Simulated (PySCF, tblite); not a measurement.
# CH6N2: protonation, part 2 of 3

tblite 0.8.0 and PySCF 2.14.0. Atoms count from 0. Earlier steps stand in the parts before.

## 12. Relaxing the molecule with GFN2-xTB

This step treats CH₇N₂+, `CN[NH3+]`.

What the job is given:

```
{"job": {"kind": "relax", "xc": "GFN2-xTB", "basis": "xTB"}, "charge": 1, "multiplicity": 1}
C     -1.022000     0.220600    -0.154300
N      0.156200    -0.552200    -0.193300
N      1.323300     0.213300     0.043400
H     -1.906300    -0.415800    -0.349100
H     -1.220600     0.770400     0.814100
H     -1.010500     0.973000    -0.963800
H      0.091200    -1.327600     0.481900
H      1.526200     0.378700     1.036400
H      2.119400    -0.236100    -0.389000
H      1.208900     1.152500    -0.403000
```

What it wrote:

```text
step      E/eV     max force
  0    -300.77993    2.231
  1    -300.85487    0.744
  2    -300.86562    0.257
  3    -300.86849    0.132
  4    -300.87007    0.135
  5    -300.87218    0.172
  6    -300.87362    0.113
  7    -300.87476    0.097
  8    -300.87573    0.092
  9    -300.87672    0.111
 10    -300.87753    0.081
 11    -300.87822    0.092
 12    -300.87906    0.105
 13    -300.88031    0.122
 14    -300.88196    0.153
 15    -300.88388    0.141
 16    -300.88601    0.132
 17    -300.88837    0.138
 18    -300.89121    0.179
 19    -300.89382    0.142
 20    -300.89550    0.134
 21    -300.89713    0.142
 22    -300.89881    0.131
 23    -300.90014    0.136
 24    -300.90110    0.084
 25    -300.90167    0.064
 26    -300.90211    0.053
 27    -300.90252    0.063
 28    -300.90282    0.048
 29    -300.90306    0.045
 30    -300.90325    0.038
 31    -300.90341    0.038
 32    -300.90356    0.036
 33    -300.90371    0.034
 34    -300.90387    0.037
 35    -300.90402    0.028
 36    -300.90411    0.022
 37    -300.90416    0.020
 38    -300.90421    0.017
 39    -300.90425    0.014
 40    -300.90427    0.013
 41    -300.90429    0.012
 42    -300.90431    0.015
 43    -300.90434    0.020
 44    -300.90438    0.021
 45    -300.90442    0.024
 46    -300.90447    0.025
 47    -300.90453    0.024
 48    -300.90460    0.022
 49    -300.90465    0.018
 50    -300.90468    0.013
 51    -300.90469    0.011
 52    -300.90470    0.009
```

Relaxation path: (not every step is listed)

| step | energy from step 0 (eV) | largest force (eV/Å) |
| --- | --- | --- |
| 0 | 0.0000 | 2.2310 |
| 1 | -0.0749 | 0.7442 |
| 2 | -0.0857 | 0.2569 |
| 3 | -0.0886 | 0.1316 |
| 4 | -0.0901 | 0.1352 |
| 5 | -0.0923 | 0.1721 |
| 6 | -0.0937 | 0.1130 |
| 7 | -0.0948 | 0.0973 |
| 8 | -0.0958 | 0.0917 |
| 11 | -0.0983 | 0.0918 |
| 14 | -0.1020 | 0.1528 |
| 17 | -0.1084 | 0.1375 |
| 20 | -0.1156 | 0.1335 |
| 23 | -0.1202 | 0.1358 |
| 26 | -0.1222 | 0.0527 |
| 29 | -0.1231 | 0.0451 |
| 32 | -0.1236 | 0.0360 |
| 35 | -0.1241 | 0.0279 |
| 38 | -0.1243 | 0.0170 |
| 41 | -0.1244 | 0.0122 |
| 44 | -0.1245 | 0.0210 |
| 47 | -0.1246 | 0.0235 |
| 48 | -0.1247 | 0.0220 |
| 49 | -0.1247 | 0.0177 |
| 50 | -0.1248 | 0.0130 |
| 51 | -0.1248 | 0.0112 |
| 52 | -0.1248 | 0.0095 |

Close pairs (by a distance rule), those that changed most:

| bond | before (Å) | after (Å) | change (Å) |
| --- | --- | --- | --- |
| C0–N1 | 1.410 | 1.447 | +0.038 |
| C0–H4 | 1.131 | 1.095 | -0.036 |
| N1–N2 | 1.416 | 1.439 | +0.024 |
| N2–H8 | 1.011 | 1.034 | +0.022 |
| C0–H3 | 1.107 | 1.087 | -0.020 |
| N2–H7 | 1.027 | 1.045 | +0.018 |
| C0–H5 | 1.105 | 1.089 | -0.016 |
| N1–H6 | 1.030 | 1.018 | -0.012 |

The final coordinates are the input of the step that follows.

## 13. Harmonic vibrations with GFN2-xTB

What the job is given:

```
{"job": {"kind": "ir", "xc": "GFN2-xTB", "basis": "xTB"}, "charge": 1, "multiplicity": 1}
C     -1.060103     0.246146    -0.107716
N      0.146445    -0.536632    -0.269634
N      1.325430     0.231814     0.031928
H     -1.902247    -0.399716    -0.341152
H     -1.192598     0.641513     0.904914
H     -1.057114     1.064841    -0.826388
H      0.119262    -1.378443     0.302043
H      1.367107     0.628503     0.997336
H      2.166608    -0.346029    -0.132173
H      1.353000     1.024725    -0.635843
```

What it wrote:

```text
mode    cm-1     km/mol
  1     208.9      1.01
  2     251.4      8.65
  3     389.0     24.63
  4     798.3    137.12
  5     917.6     10.04
  6     973.8     48.40
  7    1009.0     20.47
  8    1065.0     17.69
  9    1149.8      7.54
 10    1200.0     14.72
 11    1342.5     48.99
 12    1386.7    120.46
 13    1405.6     69.53
 14    1409.3     19.68
 15    1429.0     68.19
 16    1458.9     18.19
 17    1463.9     34.54
 18    2953.8     18.97
 19    2963.0     47.88
 20    3032.1      6.51
 21    3070.2      2.62
 22    3120.2     77.14
 23    3169.2     75.23
 24    3338.9     12.77
ZPE 236.299  H(298)-E 250.608  G(298)-E 168.962 kJ/mol  S 273.84 J/(mol K)
```

Which atoms move in the most intense modes:

| cm⁻¹ | km/mol | atoms |
| --- | --- | --- |
| 798 | 137.1 | H6 62 %, N1 18 % |
| 974 | 48.4 | H9 24 %, H8 21 %, H5 15 %, H3 10 % |
| 1342 | 49.0 | H6 65 % |
| 1387 | 120.5 | H8 35 %, H9 28 %, H7 21 % |
| 1406 | 69.5 | H8 42 %, H7 22 %, H9 16 % |
| 1429 | 68.2 | H9 48 %, H7 38 % |
| 3120 | 77.1 | H9 90 % |
| 3169 | 75.2 | H8 92 % |

## 14. Optimising the geometry at PBE0-D3(BJ)/def2-SVP

This step treats CH7N2+, `CN[NH3+]`.

Settings changed since step 13:

```diff
@@ -1,2 +1,2 @@
-{"job": {"kind": "ir", "xc": "GFN2-xTB", "basis": "xTB"}, "charge": 1, "multiplicity": 1}
+{"job": {"xc": "PBE0", "basis": "def2-SVP", "d3": "d3bj", "grid": 1, "kind": "geom"}, "charge": 1, "multiplicity": 1}
 C     -1.060103     0.246146    -0.107716
```

What it wrote:

```text
step   0  E = -151.24019266  max force = 0.012534
step   1  E = -151.24067399  max force = 0.004560
step   2  E = -151.24104749  max force = 0.002064
step   3  E = -151.24115957  max force = 0.001221
step   4  E = -151.24124518  max force = 0.001692
step   5  E = -151.24127685  max force = 0.001441
step   6  E = -151.24128733  max force = 0.000679
step   7  E = -151.24128985  max force = 0.000219
optimisation converged
```

Run time: 8.8 s. Hardware: 1 thread of Arm Neoverse V2, shared host.

Step by step:

| step | energy from step 0 (eV) | largest force component (eV/Å) |
| --- | --- | --- |
| 0 | 0.0000 | 0.6445 |
| 1 | -0.0131 | 0.2345 |
| 2 | -0.0233 | 0.1061 |
| 3 | -0.0263 | 0.0628 |
| 4 | -0.0286 | 0.0870 |
| 5 | -0.0295 | 0.0741 |
| 6 | -0.0298 | 0.0349 |
| 7 | -0.0299 | 0.0113 |

Close pairs (by a distance rule), those that changed most:

| bond | before (Å) | after (Å) | change (Å) |
| --- | --- | --- | --- |
| N1–N2 | 1.439 | 1.418 | -0.021 |
| C0–H5 | 1.089 | 1.101 | +0.011 |
| C0–H4 | 1.095 | 1.106 | +0.011 |
| C0–H3 | 1.087 | 1.098 | +0.011 |
| N2–H9 | 1.037 | 1.032 | -0.005 |
| N2–H7 | 1.045 | 1.040 | -0.005 |
| C0–N1 | 1.447 | 1.452 | +0.005 |
| N2–H8 | 1.034 | 1.030 | -0.003 |

The next job starts from the end point, and lists it.

| at the end point | value |
| --- | --- |
| point group (found at 0.08 Å tolerance) | C1 |
| rotational constants (GHz, main isotopes) | 35.266, 9.184, 8.120 |

## 15. Harmonic vibrations (CH₇N₂+, CN[NH3+]): PBE0-D3(BJ)/def2-SVP

What the job is given:

```
{"job": {"xc": "PBE0", "basis": "def2-SVP", "d3": "d3bj", "grid": 2, "kind": "hessian"}, "charge": 1, "multiplicity": 1}
C     -1.020705     0.295229    -0.316557
N      0.216895    -0.460670    -0.390443
N      1.279385     0.186995     0.289292
H     -1.789284    -0.296855    -0.830247
H     -1.364784     0.500463     0.714658
H     -0.917674     1.240996    -0.870031
H      0.126655    -1.397943     0.002491
H      1.118684     0.401093     1.294030
H      2.139829    -0.374848     0.212562
H      1.480085     1.082721    -0.182382
```

What it wrote:

```text
coarse grid: 7552 points
cycle   1  E = -151.2001906014  dE =  4.812e-01  |g| = 3.379e-01  |ddm| = 2.816e+00
cycle   2  E = -151.2032773790  dE = -3.087e-03  |g| = 3.620e-01  |ddm| = 6.904e-01
cycle   3  E = -151.2308658310  dE = -2.759e-02  |g| = 5.107e-02  |ddm| = 2.874e-01
cycle   4  E = -151.2313415598  dE = -4.757e-04  |g| = 1.249e-02  |ddm| = 4.291e-02
cycle   5  E = -151.2313693791  dE = -2.782e-05  |g| = 5.117e-03  |ddm| = 1.292e-02
cycle   6  E = -151.2313748016  dE = -5.423e-06  |g| = 6.772e-04  |ddm| = 4.069e-03
final grid: 70800 points
cycle   7  E = -151.2412759297  dE = -1.686e-05  |g| = 6.578e-03  |ddm| = 1.406e-02
cycle   8  E = -151.2412736272  dE =  2.303e-06  |g| = 7.428e-03  |ddm| = 1.071e-02
cycle   9  E = -151.2412859567  dE = -1.233e-05  |g| = 3.775e-04  |ddm| = 5.566e-03
cycle  10  E = -151.2412859854  dE = -2.864e-08  |g| = 1.236e-04  |ddm| = 3.753e-04
cycle  11  E = -151.2412859887  dE = -3.346e-09  |g| = 2.213e-05  |ddm| = 1.057e-04
cycle  12  E = -151.2412859888  dE = -8.984e-11  |g| = 9.634e-06  |ddm| = 2.098e-05
converged SCF energy = -151.2412859888

mode    cm-1
  1     243.1
  2     265.9
  3     404.3
  4     773.8
  5     954.3
  6    1062.8
  7    1108.0
  8    1135.2
  9    1219.6
 10    1287.5
 11    1431.1
 12    1461.7
 13    1477.6
 14    1543.2
 15    1553.6
 16    1616.9
 17    1634.6
 18    3029.0
 19    3142.7
 20    3197.3
 21    3296.6
 22    3434.5
 23    3483.9
 24    3566.7
ZPE 253.154  H(298)-E 267.086  G(298)-E 186.175 kJ/mol  S 271.38 J/(mol K)
```

Run time: 41 s. Hardware: 1 thread of Arm Neoverse V2, shared host; peak memory 1.3 GiB.

Zero-point energy 253.15 kJ/mol (xTB gave 236.30).

## 16. Single point (CH7N2+, CN[NH3+]): wB97X-D3(BJ)/def2-TZVP

Geometry: PBE0-D3(BJ)/def2-SVP.

Settings changed since step 15:

```diff
@@ -1,2 +1,2 @@
-{"job": {"xc": "PBE0", "basis": "def2-SVP", "d3": "d3bj", "grid": 2, "kind": "hessian"}, "charge": 1, "multiplicity": 1}
+{"job": {"kind": "sp", "xc": "wB97X", "basis": "def2-TZVP", "d3": "d3bj", "grid": 2}, "charge": 1, "multiplicity": 1}
 C     -1.020705     0.295229    -0.316557
```

What it wrote:

```text
coarse grid: 7552 points
cycle   1  E = -151.6087736365  dE =  5.999e-01  |g| = 4.431e-01  |ddm| = 1.954e+00
cycle   2  E = -151.6394919407  dE = -3.072e-02  |g| = 3.569e-01  |ddm| = 4.749e-01
cycle   3  E = -151.6620221401  dE = -2.253e-02  |g| = 4.195e-02  |ddm| = 1.558e-01
cycle   4  E = -151.6623745829  dE = -3.524e-04  |g| = 1.237e-02  |ddm| = 4.401e-02
cycle   5  E = -151.6624076033  dE = -3.302e-05  |g| = 5.232e-03  |ddm| = 1.367e-02
cycle   6  E = -151.6624137294  dE = -6.126e-06  |g| = 1.087e-03  |ddm| = 5.400e-03
final grid: 70800 points
cycle   7  E = -151.6480978643  dE = -3.515e-05  |g| = 2.779e-03  |ddm| = 1.771e-02
cycle   8  E = -151.6480988842  dE = -1.020e-06  |g| = 1.943e-03  |ddm| = 2.629e-03
cycle   9  E = -151.6480995864  dE = -7.022e-07  |g| = 2.846e-04  |ddm| = 9.345e-04
cycle  10  E = -151.6480996083  dE = -2.193e-08  |g| = 1.310e-04  |ddm| = 3.435e-04
cycle  11  E = -151.6480996131  dE = -4.741e-09  |g| = 3.202e-05  |ddm| = 1.332e-04
converged SCF energy = -151.6480996131
```

Wall time 2.3 s (1 thread of Arm Neoverse V2, shared host); peak memory 0.56 GiB.

## 17. Protonation: wB97X-D3(BJ)/def2-TZVP

This step combines the energies above: geometries from PBE0-D3(BJ)/def2-SVP, zero-point and thermal terms from PBE0-D3(BJ)/def2-SVP.

What the job is given:

```
{"job": {"kind": "pa", "geom": {"xc": "PBE0", "basis": "def2-SVP", "d3": "d3bj", "grid": 1}, "hess": 1, "level": {"xc": "wB97X", "basis": "def2-TZVP", "d3": "d3bj"}}, "charge": 0, "multiplicity": 1}
C     -1.038236     0.226734    -0.149031
N      0.166884    -0.560887    -0.170299
N      1.305885     0.220957     0.040208
H     -1.903852    -0.430462    -0.328543
H     -1.217406     0.774221     0.802764
H     -0.999488     0.974721    -0.954995
H      0.090815    -1.333476     0.492908
H      1.514781     0.369676     1.031418
H      2.110425    -0.229245    -0.387766
```

Output (the driver's rows laid out field by field):

```text
protonation site by site, wB97X-D3(BJ)/def2-TZVP // PBE0-D3(BJ)/def2-SVP

row 1
  formula                 CH7N2
  charge                  1
  multiplicity            1
  smiles                  C[NH2+]N
  kept                    yes
  pieces                  1
  point_group             C1
  atom                    1
  element                 N
  electronic              945.26
  enthalpy                911.31
  free_energy             879.45
  share_gas               0.9995

row 2
  formula                 CH7N2
  charge                  1
  multiplicity            1
  smiles                  CN[NH3+]
  kept                    yes
  pieces                  1
  point_group             C1
  atom                    2
  element                 N
  electronic              924.7
  enthalpy                892.23
  free_energy             860.72
  share_gas               0.0005229
```

Wall time 2.4 min (1 thread of Arm Neoverse V2, shared host); peak memory 0.56 GiB.

Energy given off on adding a proton (kJ/mol, gas phase, 298 K for the thermal columns):

| site | product | electronic | enthalpy | free energy |
| --- | --- | --- | --- | --- |
| N1 | C[NH2+]N | 945.3 | 911.3 | 879.5 |
| N2 | CN[NH3+] | 924.7 | 892.2 | 860.7 |

## 18. Single point (CH6N2): M06-L/def2-TZVPD

Geometry: PBE0-D3(BJ)/def2-SVP.

Settings changed since step 17:

```diff
@@ -1,2 +1,2 @@
-{"job": {"kind": "pa", "geom": {"xc": "PBE0", "basis": "def2-SVP", "d3": "d3bj", "grid": 1}, "hess": 1, "level": {"xc": "wB97X", "basis": "def2-TZVP", "d3": "d3bj"}}, "charge": 0, "multiplicity": 1}
+{"job": {"kind": "sp", "xc": "M06-L", "basis": "def2-TZVPD", "grid": 3}, "charge": 0, "multiplicity": 1}
 C     -1.038236     0.226734    -0.149031
```

What it wrote:

```text
coarse grid: 30256 points
cycle   1  E = -151.1559410531  dE =  1.223e-01  |g| = 4.412e-01  |ddm| = 2.806e+00
cycle   2  E = -151.0997802874  dE =  5.616e-02  |g| = 6.664e-01  |ddm| = 3.816e+00
cycle   3  E = -151.2047248813  dE = -1.049e-01  |g| = 6.792e-02  |ddm| = 2.109e+00
cycle   4  E = -151.2054680323  dE = -7.432e-04  |g| = 3.365e-02  |ddm| = 1.698e-01
cycle   5  E = -151.2056902737  dE = -2.222e-04  |g| = 8.967e-03  |ddm| = 1.192e-01
cycle   6  E = -151.2057070541  dE = -1.678e-05  |g| = 2.067e-03  |ddm| = 4.110e-02
cycle   7  E = -151.2057077529  dE = -6.988e-07  |g| = 1.240e-03  |ddm| = 1.293e-02
final grid: 100776 points
cycle   8  E = -151.2057011681  dE = -5.125e-06  |g| = 3.073e-03  |ddm| = 6.597e-02
cycle   9  E = -151.2056982162  dE =  2.952e-06  |g| = 4.810e-03  |ddm| = 1.282e-02
cycle  10  E = -151.2057031714  dE = -4.955e-06  |g| = 3.513e-04  |ddm| = 8.507e-03
cycle  11  E = -151.2057031900  dE = -1.859e-08  |g| = 1.673e-04  |ddm| = 9.342e-04
cycle  12  E = -151.2057031960  dE = -6.008e-09  |g| = 2.754e-05  |ddm| = 2.908e-04
converged SCF energy = -151.2057031960
```

It took 11 s on 1 thread of Arm Neoverse V2, shared host; peak memory 0.48 GiB.

## 19. Single point (CH₇N₂+, C[NH2+]N): M06-L/def2-TZVPD

Geometry: PBE0-D3(BJ)/def2-SVP.

What the job is given:

```
{"job": {"kind": "sp", "xc": "M06-L", "basis": "def2-TZVPD", "grid": 3}, "charge": 1, "multiplicity": 1}
C     -1.019208     0.333213    -0.234917
N      0.167694    -0.562102    -0.286482
N      1.333418     0.087677     0.190564
H     -1.871406    -0.186632    -0.690676
H     -1.237699     0.564445     0.815337
H     -0.771854     1.249308    -0.783827
H     -0.054642    -1.451499     0.193266
H      1.195778     0.336839     1.170975
H      2.131785    -0.543779     0.115105
H      0.342136    -0.807931    -1.271018
```

What it wrote:

```text
coarse grid: 32728 points
cycle   1  E = -151.5226518135  dE =  3.791e-01  |g| = 4.188e-01  |ddm| = 2.803e+00
cycle   2  E = -151.4887497336  dE =  3.390e-02  |g| = 6.004e-01  |ddm| = 2.704e+00
cycle   3  E = -151.5617505430  dE = -7.300e-02  |g| = 7.133e-02  |ddm| = 4.977e-01
cycle   4  E = -151.5625748349  dE = -8.243e-04  |g| = 2.893e-02  |ddm| = 1.568e-01
cycle   5  E = -151.5627448333  dE = -1.700e-04  |g| = 8.817e-03  |ddm| = 6.079e-02
cycle   6  E = -151.5627635573  dE = -1.872e-05  |g| = 1.354e-03  |ddm| = 2.111e-02
cycle   7  E = -151.5627639434  dE = -3.861e-07  |g| = 5.163e-04  |ddm| = 5.824e-03
final grid: 110584 points
cycle   8  E = -151.5625362959  dE = -5.052e-06  |g| = 2.416e-03  |ddm| = 4.754e-02
cycle   9  E = -151.5625348795  dE =  1.416e-06  |g| = 3.591e-03  |ddm| = 8.763e-03
cycle  10  E = -151.5625374777  dE = -2.598e-06  |g| = 2.323e-04  |ddm| = 2.989e-03
cycle  11  E = -151.5625374857  dE = -8.019e-09  |g| = 1.287e-04  |ddm| = 4.225e-04
cycle  12  E = -151.5625374889  dE = -3.228e-09  |g| = 3.204e-05  |ddm| = 2.252e-04
converged SCF energy = -151.5625374889
```

Run time: 14 s. Hardware: 1 thread of Arm Neoverse V2, shared host; peak memory 0.48 GiB.

## 20. Single point (CH₇N₂+, CN[NH3+]): M06-L/def2-TZVPD

Geometry: PBE0-D3(BJ)/def2-SVP.

What the job is given:

```
{"job": {"kind": "sp", "xc": "M06-L", "basis": "def2-TZVPD", "grid": 3}, "charge": 1, "multiplicity": 1}
C     -1.020705     0.295229    -0.316557
N      0.216895    -0.460670    -0.390443
N      1.279385     0.186995     0.289292
H     -1.789284    -0.296855    -0.830247
H     -1.364784     0.500463     0.714658
H     -0.917674     1.240996    -0.870031
H      0.126655    -1.397943     0.002491
H      1.118684     0.401093     1.294030
H      2.139829    -0.374848     0.212562
H      1.480085     1.082721    -0.182382
```

What it wrote:

```text
coarse grid: 32728 points
cycle   1  E = -151.5203512263  dE =  3.956e-01  |g| = 3.698e-01  |ddm| = 2.762e+00
cycle   2  E = -151.5033807443  dE =  1.697e-02  |g| = 4.732e-01  |ddm| = 3.401e+00
cycle   3  E = -151.5556370337  dE = -5.226e-02  |g| = 8.189e-02  |ddm| = 8.506e-01
cycle   4  E = -151.5567436139  dE = -1.107e-03  |g| = 3.220e-02  |ddm| = 1.175e-01
cycle   5  E = -151.5569297029  dE = -1.861e-04  |g| = 1.057e-02  |ddm| = 8.378e-02
cycle   6  E = -151.5569522141  dE = -2.251e-05  |g| = 2.282e-03  |ddm| = 2.666e-02
cycle   7  E = -151.5569532114  dE = -9.973e-07  |g| = 1.120e-03  |ddm| = 6.407e-03
final grid: 110584 points
cycle   8  E = -151.5568704066  dE = -5.381e-06  |g| = 3.338e-03  |ddm| = 4.975e-02
cycle   9  E = -151.5568679804  dE =  2.426e-06  |g| = 4.801e-03  |ddm| = 1.137e-02
cycle  10  E = -151.5568728184  dE = -4.838e-06  |g| = 2.373e-04  |ddm| = 5.735e-03
cycle  11  E = -151.5568728290  dE = -1.062e-08  |g| = 1.064e-04  |ddm| = 7.527e-04
cycle  12  E = -151.5568728314  dE = -2.364e-09  |g| = 3.113e-05  |ddm| = 2.551e-04
converged SCF energy = -151.5568728314
```

Wall time 13 s (1 thread of Arm Neoverse V2, shared host); peak memory 0.49 GiB.

## 21. Protonation: M06-L/def2-TZVPD

This step combines the energies above: geometries from PBE0-D3(BJ)/def2-SVP, zero-point and thermal terms from PBE0-D3(BJ)/def2-SVP.

What the job is given:

```
{"job": {"kind": "pa", "geom": {"xc": "PBE0", "basis": "def2-SVP", "d3": "d3bj", "grid": 1}, "hess": 1, "level": {"xc": "M06-L", "basis": "def2-TZVPD", "grid": 3}}, "charge": 0, "multiplicity": 1}
C     -1.038236     0.226734    -0.149031
N      0.166884    -0.560887    -0.170299
N      1.305885     0.220957     0.040208
H     -1.903852    -0.430462    -0.328543
H     -1.217406     0.774221     0.802764
H     -0.999488     0.974721    -0.954995
H      0.090815    -1.333476     0.492908
H      1.514781     0.369676     1.031418
H      2.110425    -0.229245    -0.387766
```

Output (the driver's rows laid out field by field):

```text
protonation site by site, M06-L/def2-TZVPD // PBE0-D3(BJ)/def2-SVP

row 1
  formula                 CH7N2
  charge                  1
  multiplicity            1
  smiles                  C[NH2+]N
  kept                    yes
  pieces                  1
  point_group             C1
  atom                    1
  element                 N
  electronic              936.87
  enthalpy                902.92
  free_energy             871.06
  share_gas               0.9948

row 2
  formula                 CH7N2
  charge                  1
  multiplicity            1
  smiles                  CN[NH3+]
  kept                    yes
  pieces                  1
  point_group             C1
  atom                    2
  element                 N
  electronic              922.0
  enthalpy                889.52
  free_energy             858.02
  share_gas               0.005167
```

Wall time 38 s (1 thread of Arm Neoverse V2, shared host); peak memory 0.49 GiB.

Energy given off on adding a proton (kJ/mol, gas phase, 298 K for the thermal columns):

| site | product | electronic | enthalpy | free energy |
| --- | --- | --- | --- | --- |
| N1 | C[NH2+]N | 936.9 | 902.9 | 871.1 |
| N2 | CN[NH3+] | 922.0 | 889.5 | 858.0 |

## 22. Single point (CH6N2): wB97X-D3(BJ)/ma-def2-TZVP

Geometry: PBE0-D3(BJ)/def2-SVP.

Settings changed since step 21:

```diff
@@ -1,2 +1,2 @@
-{"job": {"kind": "pa", "geom": {"xc": "PBE0", "basis": "def2-SVP", "d3": "d3bj", "grid": 1}, "hess": 1, "level": {"xc": "M06-L", "basis": "def2-TZVPD", "grid": 3}}, "charge": 0, "multiplicity": 1}
+{"job": {"kind": "sp", "xc": "wB97X", "basis": "ma-def2-TZVP", "d3": "d3bj", "grid": 4}, "charge": 0, "multiplicity": 1}
 C     -1.038236     0.226734    -0.149031
```

What it wrote:

```text
coarse grid: 6936 points
cycle   1  E = -151.2892220093  dE =  2.119e-01  |g| = 2.825e-01  |ddm| = 1.951e+00
cycle   2  E = -151.3055844405  dE = -1.636e-02  |g| = 1.465e-01  |ddm| = 6.189e-01
cycle   3  E = -151.3093476642  dE = -3.763e-03  |g| = 4.382e-02  |ddm| = 1.757e-01
cycle   4  E = -151.3097611862  dE = -4.135e-04  |g| = 1.074e-02  |ddm| = 4.831e-02
cycle   5  E = -151.3097983013  dE = -3.712e-05  |g| = 2.144e-03  |ddm| = 1.785e-02
cycle   6  E = -151.3098009989  dE = -2.698e-06  |g| = 8.383e-04  |ddm| = 5.603e-03
final grid: 178608 points
cycle   7  E = -151.2973250500  dE = -2.851e-05  |g| = 2.659e-03  |ddm| = 2.115e-02
cycle   8  E = -151.2973260811  dE = -1.031e-06  |g| = 1.933e-03  |ddm| = 4.702e-03
cycle   9  E = -151.2973268663  dE = -7.851e-07  |g| = 2.470e-04  |ddm| = 1.407e-03
cycle  10  E = -151.2973268939  dE = -2.761e-08  |g| = 1.306e-04  |ddm| = 6.346e-04
cycle  11  E = -151.2973268993  dE = -5.466e-09  |g| = 3.354e-05  |ddm| = 1.624e-04
converged SCF energy = -151.2973268993
```

Wall time 5.3 s (1 thread of Arm Neoverse V2, shared host); peak memory 0.57 GiB.

(Continued in part 3 of 3.)
